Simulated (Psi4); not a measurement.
# C2F4 (SMILES FC(F)=C(F)F) at TPSS/pcseg-2 (density fitting, sweep point 10)

Aim: the vertical ionisation energy of C2F4 at TPSS/pcseg-2 (density fitting, sweep point 10), from 2 runs. Input form: a Python script.

The calculation is run with Psi4 1.11.

**1. Starting point**

The species is C2F4 (6 atoms), meant as a singlet with charge 0. SMILES: `FC(F)=C(F)F`. The shape is that of a PBE0-D4/def2-TZVP optimisation.

Bond lengths: F1–C2 1.310 Å, C2–F3 1.310 Å, C2–C4 1.320 Å, C4–F5 1.310 Å, C4–F6 1.310 Å. Angles: F1–C2–F3 113.3°, F1–C2–C4 123.4°, F3–C2–C4 123.4°, C2–C4–F5 123.4°, C2–C4–F6 123.4°, F5–C4–F6 113.3°.

**2. The energy at TPSS/pcseg-2 (density fitting, sweep point 10)**

Contents of c2f4.py:

```python
import psi4

psi4.set_memory('1600 MB')
psi4.set_num_threads(1)
psi4.set_output_file('output.dat', False)

mol = psi4.geometry("""
F      1.169200    -1.134500    -0.708000
C      0.202500    -0.640200     0.025700
F     -0.337500    -1.520600     0.832300
C     -0.188400     0.618800    -0.041100
F      0.351500     1.499300    -0.847600
F     -1.155200     1.113100     0.692600
symmetry c1
""")

options = {'reference': 'rks', 'puream': True, 'scf_type': 'df', 'dft_radial_points': 99, 'dft_spherical_points': 590}
psi4.set_options(options)

e_tot, wfn = psi4.energy("tpss/pcseg-2", molecule=mol, return_wfn=True)
print(f'total energy {e_tot:.8f} hartree = {e_tot * 27.211386:.5f} eV')
for k, v in sorted(psi4.core.scalar_variables().items()):
    print(f'{k:45s} {v:18.10f}')
```

On the command line:

```bash
$ python c2f4.py
```

output.dat:

```text
[...]
  Running in c1 symmetry.
[...]
  Nuclear repulsion =  245.555220689731556
[...]
  Multiplicity = 1
[...]
  Nalpha       = 24
  Nbeta        = 24
[...]
    Number of basis functions: 180
[...]
   @DF-RKS iter   1:  -475.65014440842140   -9.92160e-04   3.02887e-03 DIIS/ADIIS
[...]
   @DF-RKS iter   7:  -475.75990967569658   -2.48995e-08   3.22557e-07 DIIS
[...]
    Orbital Energies [Eh]
    ---------------------
    Doubly Occupied:
       1A    -24.466528     2A    -24.466512     3A    -24.466508
       4A    -24.466485     5A    -10.166953     6A    -10.166201
       7A     -1.242947     8A     -1.229253     9A     -1.186897
      10A     -1.176175    11A     -0.753845    12A     -0.616461
      13A     -0.574612    14A     -0.569044    15A     -0.526950
      16A     -0.513470    17A     -0.469089    18A     -0.440441
      19A     -0.418130    20A     -0.412178    21A     -0.408898
      22A     -0.405731    23A     -0.388897    24A     -0.228598
[...]
  @DF-RKS Final Energy:  -475.75990967569658
   => Energetics <=
    Nuclear Repulsion Energy =            245.5552206897315557
    One-Electron Energy =               -1147.0429811583605897
    Two-Electron Energy =                 478.4933599980843155
    DFT Exchange-Correlation Energy =     -52.7655092051518153
    Empirical Dispersion Energy =           0.0000000000000000
    VV10 Nonlocal Energy =                  0.0000000000000000
    Total Energy =                       -475.7599096756965764
[...]
 Multipole Moments:
 ------------------------------------------------------------------------------------
     Multipole            Electronic (a.u.)      Nuclear  (a.u.)        Total (a.u.)
 ------------------------------------------------------------------------------------
 L = 1.  Multiply by 2.5417464519 to convert [e a0] to [Debye]
 Dipole X            :          0.0000905            0.0000453            0.0001358
 Dipole Y            :          0.0000506           -0.0000226            0.0000280
 Dipole Z            :         -0.0001098           -0.0000226           -0.0001324
 Magnitude           :                                                    0.0001918
[...]
```

On the terminal:

```text
total energy -475.75990968 hartree = -12946.08655 eV
CURRENT ENERGY                                   -475.7599096757
CURRENT REFERENCE ENERGY                         -475.7599096757
DD SOLVATION ENERGY                                 0.0000000000
DFT FUNCTIONAL TOTAL ENERGY                      -475.7599096757
DFT TOTAL ENERGY                                 -475.7599096757
DFT VV10 ENERGY                                     0.0000000000
DFT XC ENERGY                                     -52.7655092052
GRID ELECTRONS ALPHA                               23.9999999102
GRID ELECTRONS BETA                                23.9999999102
GRID ELECTRONS TOTAL                               47.9999998204
NUCLEAR REPULSION ENERGY                          245.5552206897
ONE-ELECTRON ENERGY                             -1147.0429811584
PCM POLARIZATION ENERGY                             0.0000000000
PE ENERGY                                           0.0000000000
SCF ITERATION ENERGY                             -475.7599096757
SCF ITERATIONS                                      7.0000000000
SCF TOTAL ENERGY                                 -475.7599096757
TWO-ELECTRON ENERGY                               478.4933599981
XC GRID RADIAL POINTS                              99.0000000000
XC GRID SPHERICAL POINTS                          590.0000000000
XC GRID TOTAL POINTS                           337644.0000000000
```

It took 61 s on 1 thread of Intel Xeon Platinum 8223CL at 3.00GHz (Skylake/Cascade Lake), shared host; peak memory 1.2 GiB.

**3. The doublet cation**

Contents of job.py:

```python
import psi4

psi4.set_memory(1600000000)
psi4.set_num_threads(1)
psi4.core.set_output_file('c2f4.out', False)

geom = psi4.geometry("""
1 2
F      1.169200    -1.134500    -0.708000
C      0.202500    -0.640200     0.025700
F     -0.337500    -1.520600     0.832300
C     -0.188400     0.618800    -0.041100
F      0.351500     1.499300    -0.847600
F     -1.155200     1.113100     0.692600
symmetry c1
""")

psi4.set_options({
    'basis': 'pcseg-2',
    'reference': 'uks',
    'puream': True,
    'scf_type': 'df',
    'dft_radial_points': 99,
    'dft_spherical_points': 590,
    'maxiter': 100,
})

energy_value = psi4.energy('TPSS')
print(f'total energy {energy_value:.8f} hartree = {energy_value * 27.211386:.5f} eV')
```

On the command line:

```bash
$ python job.py
```

c2f4.out:

```text
[...]
  Running in c1 symmetry.
[...]
  Nuclear repulsion =  245.555220689731556
[...]
  Multiplicity = 2
[...]
  Nalpha       = 24
  Nbeta        = 23
[...]
    Number of basis functions: 180
[...]
   @DF-UKS iter   1:  -475.36290959482972    2.86243e-01   1.78309e-03 ADIIS/DIIS
[...]
   @DF-UKS iter   7:  -475.39395227581775   -1.96261e-07   8.71260e-07 DIIS
[...]
   @S^2 Observed:                7.518748937E-01
[...]
    Orbital Energies [Eh]
    ---------------------
    Alpha Occupied:
       1A    -24.760649     2A    -24.760646     3A    -24.760555
       4A    -24.760539     5A    -10.510259     6A    -10.509505
       7A     -1.530857     8A     -1.514515     9A     -1.471338
      10A     -1.459690    11A     -1.085635    12A     -0.896106
      13A     -0.859044    14A     -0.852248    15A     -0.815492
      16A     -0.804809    17A     -0.756485    18A     -0.712891
      19A     -0.700110    20A     -0.694487    21A     -0.686188
      22A     -0.680357    23A     -0.661229    24A     -0.549449
    Alpha Virtual:
      25A     -0.329076    26A     -0.276464    27A     -0.218199
[...]
  @DF-UKS Final Energy:  -475.39395227581775
   => Energetics <=
    Nuclear Repulsion Energy =            245.5552206897315557
    One-Electron Energy =               -1133.2646659589622686
    Two-Electron Energy =                 464.6466960601459846
    DFT Exchange-Correlation Energy =     -52.3312030667329822
    Empirical Dispersion Energy =           0.0000000000000000
    VV10 Nonlocal Energy =                  0.0000000000000000
    Total Energy =                       -475.3939522758177532
  UHF NO Occupations:
  HONO-2 :   22  A 1.9997578
  HONO-1 :   23  A 1.9997213
[...]
 Multipole Moments:
 ------------------------------------------------------------------------------------
     Multipole            Electronic (a.u.)      Nuclear  (a.u.)        Total (a.u.)
 ------------------------------------------------------------------------------------
 L = 1.  Multiply by 2.5417464519 to convert [e a0] to [Debye]
 Dipole X            :         -0.0002009            0.0000453           -0.0001556
 Dipole Y            :         -0.0001616           -0.0000226           -0.0001842
 Dipole Z            :          0.0002491           -0.0000226            0.0002264
 Magnitude           :                                                    0.0003308
[...]
```

On the terminal:

```text
total energy -475.39395228 hartree = -12936.12834 eV
```

It took 89 s on 1 thread of Intel Xeon Platinum 8223CL at 3.00GHz (Skylake/Cascade Lake), shared host; peak memory 1.2 GiB.

**4. Results**

At TPSS/pcseg-2 (density fitting, sweep point 10):

| quantity | value |
| --- | --- |
| singlet C2F4: total energy | -475.75991 Eh |
| singlet C2F4: dipole moment | 0.00 D |
| singlet C2F4: HOMO energy | -6.22 eV |
| singlet C2F4: LUMO energy | -0.10 eV |
| singlet C2F4: HOMO–LUMO gap | 6.12 eV |
| doublet cation: total energy | -475.39395 Eh |
| doublet cation: HOMO energy (highest over α and β) | -14.95 eV |
| doublet cation: LUMO energy (lowest over α and β) | -13.67 eV |
| doublet cation: ⟨S²⟩ | 0.752 |
| vertical ionisation energy (to the doublet cation) | 9.958 eV |

What this shows: The vertical ionisation energy comes to 9.96 eV (230 kcal/mol). −ε(HOMO) before ionisation, 6.22 eV, is 3.74 eV below this ionisation energy.
